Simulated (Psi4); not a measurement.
# C2HClF2 (SMILES FC(F)=CCl) at B3LYP/6-31G(d) (Cartesian functions)

Aim: the energy change on altering one bond length of C2HClF2 at B3LYP/6-31G* (Cartesian functions), from 2 runs. 

The calculation is run with Psi4 1.11.

2 further runs of the same task are left out: 2 set aside as unsound or not needed.

## (1) The molecule

The species is C2HClF2 (6 atoms), meant as a singlet with charge 0. As SMILES, `FC(F)=CCl`. The shape is that of a PBE0-D4/def2-TZVP optimisation.

Bond lengths: F1–C2 1.312 Å, C2–F3 1.305 Å, C2–C4 1.321 Å, C4–Cl5 1.706 Å, C4–H6 1.079 Å. Angles: F1–C2–F3 111.1°, F1–C2–C4 123.1°, F3–C2–C4 125.8°, C2–C4–Cl5 122.3°, C2–C4–H6 120.1°, Cl5–C4–H6 117.5°.

## (2) A single-point energy at B3LYP/6-31G(d) (Cartesian functions)

Contents of c2hclf2.in:

```
memory 1600 mb

molecule molecule1 {
  0 1
  F
  C 1 1.311824
  F 2 1.305237 1 111.06578
  C 2 1.320627 3 125.79167 1 179.99934
  Cl 4 1.706194 2 122.32738 3 2e-05
  H 4 1.078919 2 120.12414 3 179.9992
  symmetry c1
  no_reorient
  no_com
}

set {
  basis 6-31G*
  puream false
  e_convergence 1e-09
  d_convergence 1e-08
  scf_type pk
  dft_radial_points 99
  dft_spherical_points 590
}

e = energy("b3lyp")
print_variables()
```

Command:

```console
$ psi4 c2hclf2.in c2hclf2.out -n 1
```

c2hclf2.out:

```text
[...]
  Running in c1 symmetry.
[...]
  Nuclear repulsion =  213.574865503315152
[...]
  Multiplicity = 1
[...]
  Nalpha       = 24
  Nbeta        = 24
[...]
    Number of basis functions: 81
[...]
   @RKS iter   1:  -736.53201947955927   -1.08545e-02   6.18570e-03 ADIIS/DIIS
[...]
   @RKS iter  12:  -736.64539741505905   -2.16005e-12   4.10627e-09 DIIS
[...]
    Orbital Energies [Eh]
    ---------------------
    Doubly Occupied:
       1A   -101.564608     2A    -24.754922     3A    -24.753229
       4A    -10.372234     5A    -10.253874     6A     -9.481109
       7A     -7.245467     8A     -7.235069     9A     -7.234833
      10A     -1.308473    11A     -1.246829    12A     -0.895023
      13A     -0.768695    14A     -0.647087    15A     -0.595080
      16A     -0.543392    17A     -0.539463    18A     -0.467086
      19A     -0.457131    20A     -0.449487    21A     -0.429783
      22A     -0.373217    23A     -0.326146    24A     -0.253919
[...]
  @RKS Final Energy:  -736.64539741505905
   => Energetics <=
    Nuclear Repulsion Energy =            213.5748655033151522
    One-Electron Energy =               -1441.2330389270805426
    Two-Electron Energy =                 539.7546112105095517
    DFT Exchange-Correlation Energy =     -48.7418352018031200
    Empirical Dispersion Energy =           0.0000000000000000
    VV10 Nonlocal Energy =                  0.0000000000000000
    Total Energy =                       -736.6453974150590511
[...]
 Multipole Moments:
 ------------------------------------------------------------------------------------
     Multipole            Electronic (a.u.)      Nuclear  (a.u.)        Total (a.u.)
 ------------------------------------------------------------------------------------
 L = 1.  Multiply by 2.5417464519 to convert [e a0] to [Debye]
 Dipole X            :          0.0000029            0.0000065            0.0000095
 Dipole Y            :         -2.4200051            2.6705527            0.2505476
 Dipole Z            :         -0.5916755            0.2748136           -0.3168619
 Magnitude           :                                                    0.4039499
[...]
```

Wall time 12 s (1 thread of Intel Xeon Platinum 8375C at 2.90GHz (Ice Lake), shared host); peak memory 0.95 GiB.

## (3) The distorted shape: energy and gradient at B3LYP/6-31G(d) (Cartesian functions)

Contents of run.py:

```python
import psi4

psi4.set_memory(1600000000)
psi4.set_num_threads(1)
psi4.core.set_output_file('psi4.out', False)

m = psi4.geometry("""
0 1
F      0.973904    -0.988707     1.388073
C      0.340544    -0.740527     0.266403
F      0.265404    -1.810947    -0.476697
C     -0.218360     0.626770    -0.086550
Cl    -1.039010     0.926430    -1.552100
H     -0.103800     1.452000     0.598970
symmetry c1
""")

psi4.set_options({
    'reference': 'rks',
    'puream': False,
    'e_convergence': 1e-09,
    'd_convergence': 1e-08,
    'scf_type': 'pk',
    'dft_radial_points': 99,
    'dft_spherical_points': 590,
})

e, wfn = psi4.gradient('b3lyp/6-31G*', molecule=m, return_wfn=True)
psi4.oeprop(wfn, 'MULLIKEN_CHARGES', 'LOWDIN_CHARGES', 'MAYER_INDICES', title='B3LYP')
print('gradient / Eh bohr^-1')
print(e.np.round(6))
print(f'energy = {wfn.energy():.10f} Eh')
```

Command:

```console
$ python run.py
```

psi4.out, cut to the lines that bear on the results:

```text
[...]
  Running in c1 symmetry.
[...]
  Nuclear repulsion =  206.006429487950044
[...]
  Multiplicity = 1
[...]
  Nalpha       = 24
  Nbeta        = 24
[...]
    Number of basis functions: 81
[...]
   @RKS iter   1:  -736.49341049106249   -1.91764e-01   6.26691e-03 DIIS/ADIIS
[...]
   @RKS iter  12:  -736.61652419859047   -2.95586e-11   6.45409e-09 DIIS
[...]
  @RKS Final Energy:  -736.61652419859047
   => Energetics <=
    Nuclear Repulsion Energy =            206.0064294879500437
    One-Electron Energy =               -1426.0698372848676172
    Two-Electron Energy =                 532.0914387303272406
    DFT Exchange-Correlation Energy =     -48.6445551320001712
    Empirical Dispersion Energy =           0.0000000000000000
    VV10 Nonlocal Energy =                  0.0000000000000000
    Total Energy =                       -736.6165241985904686
[...]
 Multipole Moments:
 ------------------------------------------------------------------------------------
     Multipole            Electronic (a.u.)      Nuclear  (a.u.)        Total (a.u.)
 ------------------------------------------------------------------------------------
 L = 1.  Multiply by 2.5417464519 to convert [e a0] to [Debye]
 Dipole X            :          0.6762041           -0.5327459            0.1434581
 Dipole Y            :         -2.6626746            2.7603205            0.0976459
 Dipole Z            :         -0.1323073            0.4717279            0.3394206
 Magnitude           :                                                    0.3812103
[...]
  -Total Gradient:
     Atom            X                  Y                   Z
    ------   -----------------  -----------------  -----------------
       1       -0.001401037448    -0.004408841037    -0.005231956049
       2        0.047684636401    -0.119472215540     0.028551705975
       3        0.003586050352     0.001591077529     0.008013089845
       4       -0.051084772814     0.118471929970    -0.035866911838
       5        0.003231453589     0.001675221856     0.007354009859
       6       -0.002026903792     0.002149962884    -0.002837000309
[...]
  Mulliken Charges: (a.u.)
   Center  Symbol    Alpha    Beta     Spin     Total
       1     F     4.60425  4.60425  0.00000 -0.20851
       2     C     2.72418  2.72418  0.00000  0.55164
       3     F     4.59769  4.59769  0.00000 -0.19539
[...]
```

The script printed:

```text
gradient / Eh bohr^-1
[[-0.001401 -0.004409 -0.005232]
 [ 0.047685 -0.119472  0.028552]
 [ 0.003586  0.001591  0.008013]
 [-0.051085  0.118472 -0.035867]
 [ 0.003231  0.001675  0.007354]
 [-0.002027  0.00215  -0.002837]]
energy = -736.6165241986 Eh
```

Run time: 15 s. Hardware: 1 thread of Intel Xeon Platinum 8375C at 2.90GHz (Ice Lake), shared host; peak memory 0.94 GiB.

## (4) Summary of results

At B3LYP/6-31G* (Cartesian functions):

```
                                                         quantity          value
                                        first shape: total energy  -736.64540 Eh
                                       first shape: dipole moment         1.03 D
                                         first shape: HOMO energy       -6.91 eV
                                         first shape: LUMO energy        0.39 eV
                                       first shape: HOMO–LUMO gap        7.30 eV
                                    distorted shape: total energy  -736.61652 Eh
                                   distorted shape: dipole moment         0.97 D
                                     distorted shape: HOMO energy       -6.30 eV
                                     distorted shape: LUMO energy       -0.66 eV
                                   distorted shape: HOMO–LUMO gap        5.64 eV
                        distorted shape: largest force on an atom     6.886 eV/Å
energy change with the C2–C4 bond stretched from 1.321 to 1.519 Å       0.786 eV
```

With the C2–C4 bond stretched from 1.321 to 1.519 Å the energy rises by 0.79 eV (75.8 kJ/mol). The first shape isn't relaxed at this level, so the change isn't measured from a minimum.
